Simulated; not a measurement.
Stretching the N1–N2 bond in N2 (multiplicity 1 held). Energies count from the point at 1.091 Å.


R- and RO- levels are restricted; in cc, def2 and unpolarised 6-31G sets they are followed outwards from rest. U- levels take the lowest unrestricted solution at each point, which mixes spins at long bonds. Active spaces are followed from rest. Of the coupled-cluster curves, these end over 12 kcal/mol above U-CCSD(T), on another limit or by the restricted method's failure: R-CCSDT(Q)/cc-pVDZ. Curves can end on different states.

Cores are frozen in the correlated methods.

The values were computed with an electronic-structure code (Gaussian orbitals). Each number belongs to the level named beside it.

Energies in eV.

| R (Å) | R-HF/cc-pVDZ | U-SCS-MP2/cc-pVDZ | R-CCSD(T)/cc-pVDZ | R-CCSDT/cc-pVDZ | R-CCSDT(Q)/cc-pVDZ | FIC-MRCISD+Q on CASSCF(10,8)/cc-pVDZ |
|---|---|---|---|---|---|---|
| 0.873 | 6.69 | 8.12 | 8.08 | 8.08 | 8.11 | 8.11 |
| 0.982 | 1.10 | 1.86 | 1.82 | 1.82 | 1.84 | 1.84 |
| 1.091 | 0.00 | 0.00 | 0.00 | 0.00 | 0.00 | 0.00 |
| 1.200 | 1.11 | 1.55 | 0.32 | 0.33 | 0.30 | 0.30 |
| 1.309 | 3.22 | 3.89 | 1.56 | 1.59 | 1.51 | 1.51 |
| 1.473 | 6.93 | 6.19 | 3.86 | 3.91 | 3.71 | 3.74 |
| 1.636 | 10.52 | 7.84 | 5.87 | 5.94 | 5.57 | 5.69 |
| 1.909 | 15.58 | 9.08 | 7.44 | 7.16 | 7.56 | 7.65 |
| 2.182 | 19.43 | 9.17 | 4.65 | 5.51 | 12.81 | 8.33 |
| 2.509 | 22.80 | 9.12 | -1.08 | 4.31 | 21.52 | 8.53 |
| 2.945 | 25.85 | 9.10 | -5.02 | 3.82 | 30.41 | ? |
| 3.491 | 28.22 | 9.10 | -6.82 | 3.67 | 38.56 | 8.61 |
| 4.364 | 30.20 | 9.11 | -7.64 | 3.60 | 49.56 | ? |

Question: Complete the blanks.

Answer: 
- 4.364, FIC-MRCISD+Q on CASSCF(10,8)/cc-pVDZ: 8.62
- 2.945, FIC-MRCISD+Q on CASSCF(10,8)/cc-pVDZ: 8.59

Doubts at one or more of the structures used: a restricted determinant that unrestricted orbitals would lower (R-HF/cc-pVDZ, R-CCSD(T)/cc-pVDZ, R-CCSDT/cc-pVDZ, R-CCSDT(Q)/cc-pVDZ); a spin-contaminated determinant (U-SCS-MP2/cc-pVDZ); other coupled-cluster roots lie near (R-CCSD(T)/cc-pVDZ, R-CCSDT/cc-pVDZ, R-CCSDT(Q)/cc-pVDZ); T1 above 0.05 (R-CCSD(T)/cc-pVDZ, R-CCSDT/cc-pVDZ, R-CCSDT(Q)/cc-pVDZ).

The program is a first-principles code.
